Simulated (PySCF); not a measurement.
**Basis-set dependence of population analyses: `CCPCC`**

Species: C4H11P.
Cartesian coordinates in Å at the PBE0-D3(BJ)/def2-SVP level; atoms count from 1:
```xyz
16
C4H11P angstrom
C      2.608    0.242   -0.435
C      1.264   -0.470   -0.383
P      0.037    0.410    0.708
C     -1.522   -0.497    0.247
C     -2.771    0.178    0.796
H      3.031    0.376    0.572
H      3.338   -0.327   -1.032
H      2.516    1.241   -0.890
H      0.850   -0.603   -1.396
H      1.388   -1.480    0.043
H     -0.166    1.543   -0.143
H     -1.425   -1.513    0.667
H     -1.588   -0.615   -0.848
H     -2.723    0.281    1.891
H     -2.899    1.188    0.375
H     -3.676   -0.399    0.552
```

PBE0 throughout (PySCF), one geometry, spherical d and f functions. The structure is a single PBE0-D3(BJ)/def2-SVP conformer in the gas phase; no vibrational or solvent corrections. Atoms taken as equivalent share a column and are averaged.

Mulliken charges (e):

```csv
basis,functions,C1/C5,C2/C4,P3,H6 (×6),H9/H10/H12/H13,H11
STO-3G,40,-0.234,-0.270,+0.363,+0.077,+0.070,-0.093
6-31G,71,-0.488,-0.606,+0.395,+0.174,+0.190,-0.011
6-31G*,96,-0.531,-0.512,+0.238,+0.182,+0.188,+0.003
def2-SVP,129,-0.069,-0.287,+0.145,+0.051,+0.070,-0.018
"6-311+G(2d,p)",209,-0.784,+0.074,-0.068,+0.154,+0.141,+0.002
def2-TZVP,227,-0.362,-0.253,-0.018,+0.126,+0.116,+0.030
```

IAO charges (e):

```csv
basis,functions,C1/C5,C2/C4,P3,H6 (×6),H9/H10/H12/H13,H11
STO-3G,40,-0.394,-0.417,+0.399,+0.132,+0.123,-0.059
6-31G,71,-0.426,-0.418,+0.252,+0.147,+0.144,-0.023
6-31G*,96,-0.408,-0.417,+0.314,+0.140,+0.136,-0.047
def2-SVP,129,-0.397,-0.413,+0.320,+0.136,+0.133,-0.047
"6-311+G(2d,p)",209,-0.421,-0.430,+0.327,+0.144,+0.140,-0.047
def2-TZVP,227,-0.421,-0.433,+0.336,+0.143,+0.140,-0.049
```

Hirshfeld charges (e):

```csv
basis,functions,C1/C5,C2/C4,P3,H6 (×6),H9/H10/H12/H13,H11
STO-3G,40,-0.043,-0.063,+0.163,+0.013,+0.007,-0.054
6-31G,71,-0.098,-0.095,+0.058,+0.036,+0.035,-0.027
6-31G*,96,-0.098,-0.096,+0.051,+0.036,+0.037,-0.027
def2-SVP,129,-0.115,-0.105,+0.104,+0.038,+0.035,-0.030
"6-311+G(2d,p)",209,-0.118,-0.119,+0.104,+0.040,+0.039,-0.026
def2-TZVP,227,-0.121,-0.117,+0.098,+0.041,+0.040,-0.025
```

Which scheme is steadiest as the basis changes?

Largest range over the bases for any column: Hirshfeld 0.11 e, IAO 0.15 e, Mulliken 0.71 e. Hirshfeld charges move least and Mulliken charges most, counted in e. Without the minimal STO-3G basis the ranges are Hirshfeld 0.05, IAO 0.08, Mulliken 0.71 e.

How much do the charges still move between the two largest bases, 6-311+G(2d,p) and def2-TZVP?

At most, over all atoms: Mulliken 0.423 e, IAO 0.009 e, Hirshfeld 0.006 e.

What do the same runs give for the total energy, the frontier levels and the dipole moment?

```tsv
basis	energy (Eh)	HOMO (eV)	LUMO (eV)	μ (D)
STO-3G	-494.3713	-3.95	7.45	0.68
6-31G	-499.9772	-6.42	1.60	1.64
6-31G*	-500.0445	-6.48	1.41	1.49
def2-SVP	-499.8491	-6.56	1.26	1.33
6-311+G(2d,p)	-500.1235	-6.64	0.07	1.42
def2-TZVP	-500.1363	-6.61	0.73	1.38
```

The dipole is fixed by the density alone, so its range of 0.96 D shows that the density itself changes with the basis, not only its division among atoms.

Wall time of the runs with 16 atoms in the input: PBE0/STO-3G NMR shielding, 2.8 s; PBE0/6-31G NMR shielding, 5.5 s; PBE0/6-31G* NMR shielding, 7.1 s; PBE0/def2-SVP NMR shielding, 9.4 s; PBE0/6-311+G(2d,p) NMR shielding, 19 s; PBE0/def2-TZVP NMR shielding, 23 s. They ran on one thread of Arm Neoverse V2. The times give a sense of scale, and aren't a controlled comparison. The hosts were shared with other jobs.
